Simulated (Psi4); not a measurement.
**BH2Cl (SMILES BCl): CCSD(T)/def2-TZVP**

Aim: the vertical singlet–triplet gap of BH2Cl at CCSD(T)/def2-TZVP, from 2 runs. The job is set up through a QCSchema input.

The calculation is run with Psi4 1.11.

### 1 The system as given

The species is BH2Cl (4 atoms), meant as a singlet with charge 0. SMILES: `BCl`. Geometry: relaxed at PBE0-D4/def2-TZVP.

Bond lengths: B1–Cl2 1.733 Å, B1–H3 1.190 Å, B1–H4 1.190 Å. Angles: Cl2–B1–H3 118.1°, Cl2–B1–H4 118.1°, H3–B1–H4 123.7°.

### 2 The energy at CCSD(T)/def2-TZVP

job.json reads:

```json
{
  "schema_name": "qcschema_input",
  "schema_version": 1,
  "molecule": {
    "schema_name": "qcschema_molecule",
    "schema_version": 2,
    "symbols": ["B", "Cl", "H", "H"],
    "geometry": [-0.22053104, 0.04100706, -0.14229638, 2.57947616, -0.74700874, 1.36287048, -2.09041504, -1.05730177, 0.45429016, -0.16365028, 1.64935296, -1.7132257],
    "molecular_charge": 0,
    "molecular_multiplicity": 1,
    "fix_symmetry": "c1",
    "fix_com": true,
    "fix_orientation": true
  },
  "driver": "energy",
  "model": {
    "method": "ccsd(t)",
    "basis": "def2-TZVP"
  },
  "keywords": {
    "reference": "rhf",
    "puream": true,
    "e_convergence": 1e-09,
    "d_convergence": 1e-08,
    "scf_type": "pk",
    "num_frozen_docc": 6
  }
}
```

On the command line:

```bash
$ psi4 --qcschema job.json -n 1 --memory 1600MB
```

stdout:

```text
Psi4 1.11 release

   => Loading Basis Set <=

    Name: DEF2-TZVP
    Role: ORBITAL
    Keyword: BASIS

         ---------------------------------------------------------
                                   SCF
                              RHF Reference
                        1 Threads,   1525 MiB Core
         ---------------------------------------------------------

  ==> Geometry <==

    Molecular point group: c1
    Full point group: C1

    Geometry (in Bohr), charge = 0, multiplicity = 1:

       Center              X                  Y                   Z               Mass
    ------------   -----------------  -----------------  -----------------  -----------------
         B           -0.220531040000     0.041007060000    -0.142296380000    11.009305360000
         CL           2.579476160000    -0.747008740000     1.362870480000    34.968852682000
         H           -2.090415040000    -1.057301770000     0.454290160000     1.007825032230
         H           -0.163650280000     1.649352960000    -1.713225700000     1.007825032230

  Running in c1 symmetry.

  Rotational constants: A =      7.57570  B =      0.18728  C =      0.18278 [cm^-1]
  Rotational constants: A = 227113.77477  B =   5614.38208  C =   5479.49030 [MHz]
  Nuclear repulsion =   37.783015980830257

  Charge       = 0
  Multiplicity = 1
  Electrons    = 24
  Nalpha       = 12
  Nbeta        = 12

  ==> Algorithm <==

  SCF Algorithm Type is PK.
  DIIS enabled.
  MOM disabled.
  Fractional occupation disabled.
  Guess Type is SAD.
  Energy threshold   = 1.00e-09
  Density threshold  = 1.00e-08
  Integral threshold = 1.00e-12

  ==> Primary Basis <==

  Basis Set: DEF2-TZVP
    Blend: DEF2-TZVP
    Number of shells: 32
    Number of basis functions: 80
    Number of Cartesian functions: 90
    Spherical Harmonics?: true
    Max angular momentum: 3

  ==> Integral Setup <==

  Using in-core PK algorithm.
   Calculation information:
      Number of atoms:                   4
      Number of AO shells:              32
      Number of primitives:             59
      Number of atomic orbitals:        90
      Number of basis functions:        80

      Integral cutoff                 1.00e-12
      Number of threads:                 1

  Performing in-core PK
  Using 10500840 doubles for integral storage.
  We computed 136271 shell quartets total.
  Whereas there are 139656 unique shell quartets.

  ==> DiskJK: Disk-Based J/K Matrices <==

    J tasked:                  Yes
    K tasked:                  Yes
    wK tasked:                  No
    Memory [MiB]:             1144
    Schwarz Cutoff:          1E-12

  Minimum eigenvalue in the overlap matrix is 2.0659291433E-03.
  Reciprocal condition number of the overlap matrix is 3.7573951152E-04.
    Using symmetric orthogonalization.

  ==> Pre-Iterations <==

  SCF Guess: Superposition of Atomic Densities via on-the-fly atomic UHF (no occupation information).

   -------------------------
    Irrep   Nso     Nmo
   -------------------------
     A         80      80
   -------------------------
    Total      80      80
   -------------------------

  ==> Iterations <==

                        Total Energy        Delta E     RMS |[F,P]|

   @RHF iter SAD:  -484.83640751343717   -4.84836e+02   0.00000e+00
   @RHF iter   1:  -485.37728203679717   -5.40875e-01   1.96875e-03 DIIS/ADIIS
   @RHF iter   2:  -485.38851976007044   -1.12377e-02   5.25951e-04 DIIS/ADIIS
   @RHF iter   3:  -485.38969259582029   -1.17284e-03   1.68952e-04 DIIS/ADIIS
   @RHF iter   4:  -485.38998369312930   -2.91097e-04   4.24175e-05 DIIS
   @RHF iter   5:  -485.39000493341331   -2.12403e-05   1.69937e-05 DIIS
   @RHF iter   6:  -485.39000770946274   -2.77605e-06   4.50452e-06 DIIS
   @RHF iter   7:  -485.39000792233259   -2.12870e-07   1.22237e-06 DIIS
   @RHF iter   8:  -485.39000793525526   -1.29227e-08   2.38568e-07 DIIS
   @RHF iter   9:  -485.39000793579515   -5.39899e-10   4.61584e-08 DIIS
   @RHF iter  10:  -485.39000793581909   -2.39311e-11   7.75526e-09 DIIS
  Energy and wave function converged.

  ==> Post-Iterations <==

    Orbital Energies [Eh]
    ---------------------

    Doubly Occupied:

       1A   -104.836739     2A    -10.566914     3A     -8.033611
       4A     -8.032758     5A     -8.032370     6A     -7.663904
       7A     -1.118525     8A     -0.706906     9A     -0.566365
      10A     -0.543270    11A     -0.488173    12A     -0.439372

    Virtual:

      13A      0.062848    14A      0.137223    15A      0.161079
      16A      0.178506    17A      0.240284    18A      0.245659
      19A      0.299560    20A      0.306218    21A      0.414754
      22A      0.445422    23A      0.467321    24A      0.504553
      25A      0.539897    26A      0.560823    27A      0.616860
      28A      0.656293    29A      0.689749    30A      0.731294
      31A      0.836386    32A      0.882781    33A      0.910671
      34A      0.913420    35A      0.926223    36A      0.986022
      37A      1.077731    38A      1.143729    39A      1.210318
      40A      1.288508    41A      1.714179    42A      1.735948
      43A      1.886000    44A      1.905855    45A      1.942583
      46A      1.957883    47A      1.964060    48A      2.002104
      49A      2.089447    50A      2.107035    51A      2.117561
      52A      2.129120    53A      2.143086    54A      2.186866
      55A      2.208706    56A      2.263625    57A      2.282939
      58A      2.376328    59A      2.420748    60A      2.499904
      61A      2.545946    62A      2.601013    63A      2.635195
      64A      2.648771    65A      2.728693    66A      2.795710
      67A      2.836409    68A      2.854685    69A      3.085016
      70A      3.251165    71A      3.255414    72A      3.268705
      73A      3.547525    74A      3.554485    75A      3.656187
      76A     11.503027    77A     11.551709    78A     11.975290
      79A     15.261759    80A     25.669653

    Final Occupation by Irrep:
              A
    DOCC [    12 ]
    NA   [    12 ]
    NB   [    12 ]

  @RHF Final Energy:  -485.39000793581909

   => Energetics <=

    Nuclear Repulsion Energy =             37.7830159808302568
    One-Electron Energy =                -744.2882294521432414
    Two-Electron Energy =                 221.1152055354939705
    Total Energy =                       -485.3900079358190851

Computation Completed

Properties will be evaluated at   0.000000,   0.000000,   0.000000 [a0]

Properties computed using the SCF density matrix

 Multipole Moments:

 ------------------------------------------------------------------------------------
     Multipole            Electronic (a.u.)      Nuclear  (a.u.)        Total (a.u.)
 ------------------------------------------------------------------------------------

 L = 1.  Multiply by 2.5417464519 to convert [e a0] to [Debye]
 Dipole X            :        -40.7903955           40.4943742           -0.2960213
 Dipole Y            :         11.9854156          -11.9020621            0.0833535
 Dipole Z            :        -21.3575589           21.1983807           -0.1591782
 Magnitude           :                                                    0.3462862

 ------------------------------------------------------------------------------------

	total time  =          1 seconds =       0.02 minutes
 MINTS: Wrapper to libmints.

   Calculation information:
      Number of threads:                 1
      Number of atoms:                   4
      Number of AO shells:              32
      Number of SO shells:              32
      Number of primitives:             59
      Number of atomic orbitals:        90
      Number of basis functions:        80

      Number of irreps:                  1
      Integral cutoff                 1.00e-12
      Number of functions per irrep: [  80 ]

 OEINTS: Overlap, kinetic, potential, dipole, and quadrupole integrals
         stored in file 35.

      Computing two-electron integrals...done
      Computed 4870280 non-zero two-electron integrals.
        Stored in file 33.

	Wfn Parameters:
	--------------------
	Wavefunction         = CCSD_T
	Number of irreps     = 1
	Number of MOs        = 80
	Number of active MOs = 74
	AO-Basis             = NONE
	Semicanonical        = false
	Reference            = RHF
	Print Level          = 1

	IRREP	# MOs	# FZDC	# DOCC	# SOCC	# VIRT	# FZVR
	-----	-----	------	------	------	------	------
	 A	   80	    6	    6	    0	    68	    0
	Transforming integrals...
	IWL integrals will be deleted.
	(OO|OO)...
	Presorting SO-basis two-electron integrals.
	Sorting File: SO Ints (nn|nn) nbuckets = 1
	Constructing frozen core operators
	Starting first half-transformation.
	Sorting half-transformed integrals.
	First half integral transformation complete.
	Starting second half-transformation.
	Two-electron integral transformation complete.
	(OO|OV)...
	Starting second half-transformation.
	Two-electron integral transformation complete.
	(OO|VV)...
	Starting second half-transformation.
	Two-electron integral transformation complete.
	(OV|OO)...
	Starting first half-transformation.
	Sorting half-transformed integrals.
	First half integral transformation complete.
	Starting second half-transformation.
	Two-electron integral transformation complete.
	(OV|OV)...
	Starting second half-transformation.
	Two-electron integral transformation complete.
	(OV|VV)...
	Starting second half-transformation.
	Two-electron integral transformation complete.
	(VV|OO)...
	Starting first half-transformation.
	Sorting half-transformed integrals.
	First half integral transformation complete.
	Starting second half-transformation.
	Two-electron integral transformation complete.
	(VV|OV)...
	Starting second half-transformation.
	Two-electron integral transformation complete.
	(VV|VV)...
	Starting second half-transformation.
	Two-electron integral transformation complete.
	Frozen core energy     =   -492.23746250328469

	Size of irrep 0 of <ab|cd> integrals:     21.381 (MW) /    171.051 (MB)
	Total:                                    21.381 (MW) /    171.051 (MB)

	Size of irrep 0 of <ia|bc> integrals:      1.887 (MW) /     15.093 (MB)
	Total:                                     1.887 (MW) /     15.093 (MB)

	Size of irrep 0 of tijab amplitudes:       0.166 (MW) /      1.332 (MB)
	Total:                                     0.166 (MW) /      1.332 (MB)

	Nuclear Rep. energy          =     37.78301598083026
	SCF energy                   =   -485.39000793581909
	One-electron energy          =    -54.14589853632674
	Two-electron energy          =     23.21033712296349
	Reference energy             =   -485.39000793581766

	total time  =          2 seconds =       0.03 minutes
            **************************
            *                        *
            *        CCENERGY        *
            *                        *
            **************************

    Nuclear Rep. energy (wfn)     =   37.783015980830257
    SCF energy          (wfn)     = -485.390007935819085
    Reference energy    (file100) = -485.390007935817664

    Input parameters:
    -----------------
    Wave function   =     CCSD_T
    Reference wfn   =     RHF
    Brueckner       =     No
    Memory (Mbytes) =     1600.0
    Maxiter         =     50
    R_Convergence   =     1.0e-07
    E_Convergence   =     1.0e-09
    Restart         =     Yes
    DIIS            =     Yes
    AO Basis        =     NONE
    ABCD            =     NEW
    Cache Level     =     2
    Cache Type      =     LOW
    Print Level     =     1
    Num. of threads =     1
    # Amps to Print =     10
    Print MP2 Amps? =     No
    Analyze T2 Amps =     No
    Print Pair Ener =     No
    Local CC        =     No
    SCS-MP2         =     False
    SCSN-MP2        =     False
    SCS-CCSD        =     False

MP2 correlation energy -0.2861485875412644
                Solving CC Amplitude Equations
                ------------------------------
  Iter             Energy              RMS        T1Diag      D1Diag    New D1Diag    D2Diag
  ----     ---------------------    ---------   ----------  ----------  ----------   --------
     0        -0.286148587541264    0.000e+00    0.000000    0.000000    0.000000    0.132467
     1        -0.308879489117247    5.236e-02    0.007736    0.021696    0.021696    0.141491
     2        -0.317143979201686    1.649e-02    0.009006    0.025424    0.025424    0.147496
     3        -0.318197543046912    7.008e-03    0.010632    0.031138    0.031138    0.148462
     4        -0.318112537771994    2.483e-03    0.011504    0.034410    0.034410    0.148987
     5        -0.318130825151103    9.454e-04    0.011877    0.035915    0.035915    0.149113
     6        -0.318130302837838    2.702e-04    0.011976    0.036330    0.036330    0.149126
     7        -0.318130473975811    5.463e-05    0.011982    0.036365    0.036365    0.149124
     8        -0.318131177407582    1.650e-05    0.011985    0.036376    0.036376    0.149126
     9        -0.318130920510839    4.669e-06    0.011984    0.036377    0.036377    0.149126
    10        -0.318130911514476    1.467e-06    0.011984    0.036377    0.036377    0.149126
    11        -0.318130946742683    4.043e-07    0.011984    0.036377    0.036377    0.149126
    12        -0.318130961466968    1.304e-07    0.011984    0.036377    0.036377    0.149126
    13        -0.318130965121566    3.548e-08    0.011984    0.036377    0.036377    0.149126
    14        -0.318130965073059    1.056e-08    0.011984    0.036377    0.036377    0.149126
    15        -0.318130964901603    3.952e-09    0.011984    0.036377    0.036377    0.149126

    Iterations converged.

    Largest TIA Amplitudes:
              4   0         0.0310009616
              4   5         0.0173489241
              2   7        -0.0069353103
              2   9         0.0061442647
              1   4         0.0057538611
              3  27        -0.0052792217
              4  22         0.0046136674
              3  17         0.0045263966
              4  25         0.0045091134
              1   2         0.0041245500

    Largest TIjAb Amplitudes:
      4   4   0   0        -0.0316919818
      3   3   6   6        -0.0294190179
      1   1   0   0        -0.0289505049
      4   4  16  16        -0.0252368670
      5   5  16  16        -0.0249857379
      3   3   8   8        -0.0243703023
      4   4  13  13        -0.0239526643
      4   4  11  11        -0.0234080306
      4   4   0  13        -0.0225153656
      4   4  13   0        -0.0225153656

    SCF energy       (wfn)                    = -485.390007935819085
    Reference energy (file100)                = -485.390007935817664

    Opposite-spin MP2 correlation energy      =   -0.223079680804821
    Same-spin MP2 correlation energy          =   -0.063068906736443
    Singles MP2 correlation energy            =   -0.000000000000000
    MP2 correlation energy                    =   -0.286148587541264
      * MP2 total energy                      = -485.676156523358941

    Opposite-spin CCSD correlation energy     =   -0.257072351529243
    Same-spin CCSD correlation energy         =   -0.061058613372360
    Singles CCSD correlation energy           =    0.000000000000000
    CCSD correlation energy                   =   -0.318130964901603
      * CCSD total energy                     = -485.708138900719291

            **************************
            *                        *
            *        CCTRIPLES       *
            *                        *
            **************************

    Wave function   =    CCSD_T
    Reference wfn   =      RHF

    Nuclear Rep. energy (wfn)                =   37.783015980830257
    SCF energy          (wfn)                = -485.390007935819085
    Reference energy    (file100)            = -485.390007935817664
    CCSD energy         (file100)            =   -0.318130964901603
    Total CCSD energy   (file100)            = -485.708138900719291

    Number of ijk index combinations:               56
    Approx. words needed per explicit thread:         1257728
    Number of threads for explicit ijk threading:    1

    MKL num_threads set to 1 for explicit threading.

    (T) energy                                =   -0.012180634706804
      * CCSD(T) total energy                  = -485.720319535426086

    Psi4 run time: 0:00:07.22
```

The result, in JSON:

```text
{
 "driver": "energy",
 "model": {
  "method": "ccsd(t)",
  "basis": "def2-TZVP"
 },
 "success": true,
 "return_result": -485.7203195354261,
 "properties": {
  "calcinfo_nbasis": 80,
  "calcinfo_nmo": 80,
  "calcinfo_nalpha": 12,
  "calcinfo_nbeta": 12,
  "calcinfo_natom": 4,
  "nuclear_repulsion_energy": 37.78301598083026,
  "return_energy": -485.7203195354261,
  "scf_one_electron_energy": -744.2882294521432,
  "scf_two_electron_energy": 221.11520553549397,
  "scf_dipole_moment": [-0.29602132773742085, 0.0833535266809502, -0.15917820271812388],
  "scf_total_energy": -485.3900079358191,
  "scf_iterations": 10,
  "mp2_same_spin_correlation_energy": -0.06306890673644347,
  "mp2_opposite_spin_correlation_energy": -0.22307968080482096,
  "mp2_singles_energy": -1.000983859565862e-27,
  "mp2_doubles_energy": -0.28614858754126443,
  "mp2_correlation_energy": -0.28614858754126443,
  "mp2_total_energy": -485.67615652335894,
  "ccsd_same_spin_correlation_energy": -0.06105861337235968,
  "ccsd_opposite_spin_correlation_energy": -0.257072351529243,
  "ccsd_singles_energy": 0.0,
  "ccsd_doubles_energy": -0.3181309649016027,
  "ccsd_correlation_energy": -0.318130964901603,
  "ccsd_total_energy": -485.7081389007193,
  "ccsd_iterations": 15,
  "ccsd_prt_pr_correlation_energy": -0.33031159960840667,
  "ccsd_prt_pr_total_energy": -485.7203195354261
 }
}
```

Run time: 8.1 s. Hardware: 1 thread of Intel Xeon 6975P-C (Granite Rapids), shared host; peak memory 0.54 GiB.

[end of part 1 of 2]
